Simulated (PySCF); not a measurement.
**Does the structure fit the spectrum?**

A compound C$_{4}$H$_{5}$F gives the data below (simulated from a calculation) and was assigned the structure `C=CC(=C)F`.

¹³C{¹H} NMR (computed): δ 221.0 (C), 93.8 (CH), 85.8 (CH2), 79.7 (CH2).

¹H NMR (300 MHz, computed): δ 5.72 (m, 1H), 5.27 (m, 2H), 5.06 (m, 2H).

Level of theory: σ from GIAO-PBE0/pcSseg-1, GFN2-xTB structure, in PySCF 2.14 (one averaged value for each set of equivalent atoms, in vacuum, non-relativistic Hamiltonian, one conformer).

Chemical shifts δ = σref − σ; ¹H and ¹³C vs TMS, all at this level.

**Question.** Compare with the shifts computed for the proposed structure, pairing carbons in order of shift.

**Answer.** Atoms are numbered as in `[CH2:1]=[CH:2][C:3](=[CH2:4])[F:5]` (H(Xn): hydrogen on atom n).

| atom | computed for proposal | given list | difference |
| --- | --- | --- | --- |
| C3 | 173.5 | 221.0 | -47.5 |
| C2 | 136.7 | 93.8 | +42.9 |
| C1 | 124.7 | 85.8 | +38.9 |
| C4 | 100.8 | 79.7 | +21.1 |

The rms difference is 38.9 ppm and the largest -47.5 ppm at C3 (fully substituted alkene carbon). The proposal doesn't fit.

**Question.** Which isomer fits?

**Answer.** `C=C=CCF`.

- Carbon types of the structure: 1 × C, 1 × CH, 2 × CH2, which accounts for all hydrogens.
- δC 221.0: central carbon of an allene; the central sp carbon of an allene is among the most deshielded carbons of hydrocarbons.
- δC 93.8, 79.7: terminal carbon of a cumulated C=C=C unit.
- δC 85.8: allylic sp3 CH2 bonded to F; pulled downfield by the heteroatom.
- δH 5.72, 5.06: hydrogen on a terminal carbon of a cumulated C=C=C unit; olefinic region.

This is the structure that produced the data.

Splittings by ¹⁹F in the carbon and heteronuclear signals aren't shown, as no couplings were computed. Shifts are as computed. Against solution values, carbons near 30 ppm lie about +3 ppm off and those near 130 ppm about +5 ppm. Of 1211 compounds with measured shifts, 218 miss one by over three times the rms of a fit or turn the order of signals round; such compounds aren't used in these exercises. No couplings were computed; multiplicities are counted from neighbouring protons, with m where these are inequivalent, close in shift, in a saturated or five-membered ring or joined by F or P, and br s for small geminal =CH2 splittings.

Of two timed runs behind this (PBE0/pcSseg-1 NMR shielding; inputs of 10 atoms), the shorter took 6.1 s of wall time and the longer 6.4 s, on one thread of Arm Neoverse V1 (where recorded). Some hosts were shared with other jobs, which can slow a run.
